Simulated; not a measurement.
C3H7N, SMILES CCC=N, vertical energies of changing the electron count

Computed with an electronic-structure code, Python API.

The cells in order, each with its output:

In [1]:
```python
import dft
from ase import Atoms
```

In [2]:
```python
def total_energy(molecule, charge=0, unpaired=0):
    calc = molecule.calculation().basis(gaussian="6-31G*").functional("PBE0").accuracy("high")
    if charge:
        calc = calc.charge(charge)
    if unpaired:
        calc = calc.spin("collinear", total=unpaired)
    return calc.run(threads=1).report["free_energy_ev"]
```

In [3]:
```python
atoms = Atoms(["C", "C", "C", "N", "H", "H", "H", "H", "H", "H", "H"], positions=[
    (-0.6446, 1.089, -0.0277),
    (-0.0754, -0.0947, 0.601),
    (0.9436, -0.6669, -0.3218),
    (0.9223, -1.7982, -0.9033),
    (-1.174, 0.87, -1.006),
    (-1.4466, 1.5875, 0.6211),
    (0.0917, 1.8984, -0.2447),
    (-0.8031, -0.8226, 0.8081),
    (0.4173, 0.2002, 1.5859),
    (1.8898, -0.0693, -0.4539),
    (-0.0558, -2.2504, -0.6382),
])
system = dft.Crystal.molecule_from_ase(atoms)
```

In [4]:
```python
parent = total_energy(system, 0, 0)
cation = total_energy(system, 1, 1)
print(f"E(N)   = {parent:.5f} eV")
print(f"E(N-1) = {cation:.5f} eV  (1 unpaired)")
print(f"vertical ionisation energy {cation - parent:.3f} eV")
```
```text
E(N)   = -4708.50052 eV
E(N-1) = -4698.69281 eV  (1 unpaired)
vertical ionisation energy 9.808 eV
```

At this unrelaxed geometry removing an electron costs 9.81 eV.

The settings weren't tested for convergence. The geometry is a force-field or estimated start, not a minimum of this method, and the basis set is short of its limit. All parts are taken at fixed geometry, without zero-point energy. At an unrelaxed start these energies can be a whole eV from those at the minimum, and a small affinity can change sign. It ran for 15 s on 1 thread of Arm Neoverse V2, with other jobs on the host, peak memory 0.39 GiB.
